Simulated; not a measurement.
Stretching the Al1–Cl2 bond in AlCl (multiplicity 1 held). Energies count from the point at 2.160 Å.


Restricted levels (R-, RO-) in cc, def2 and unpolarised 6-31G sets keep to the state of the molecule at rest. Unrestricted levels (U-) break spin symmetry where that is lower. Levels need not reach the same state.

Cores are frozen in the correlated methods.

Codes used: unnamed code (Gaussian basis) for Hartree–Fock, density functionals and correlated methods.

Q: One of these levels gives 75.90 kcal/mol for the energy at R = 8.641 Å. Which one is it?
A. R-HF/6-31G
B. U-MP2/6-31G
C. U-HF/6-31G

A: C, U-HF/6-31G. The others give 112.87 (R-HF/6-31G), 91.86 (U-MP2/6-31G)

Doubts at one or more of the structures used: a restricted determinant that unrestricted orbitals would lower (R-HF/6-31G); a spin-contaminated determinant (U-HF/6-31G, U-MP2/6-31G).

The program is an electronic-structure code.
